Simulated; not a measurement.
Results of PBE (plane waves, PAW) for hcp Cd.

A relaxed, unreconstructed slab of the (11-20) face has 16 atoms, two equal faces of 30.304 Å² each and an energy of -132069.2863 eV. A bulk cell of 4 atoms with the same orientation and in-plane k mesh has -33017.8219 eV. Energies are extrapolated to zero smearing.

Numerical settings: plane-wave cutoff 500 eV, 10×10×1 k mesh (along the axes of the cell as run), Fermi–Dirac smearing 0.1 eV, scalar-relativistic PAW data made under PBE.

Worked out: γ = (E_slab − N E_bulk per atom)/2A = [-132069.2863 − 16 × (-33017.8219/4)]/(2 × 30.304) = 0.0330 eV/Å². With 16.022 J/m² per eV/Å² this is 0.53 J/m², or 1.00 eV per surface cell and face.
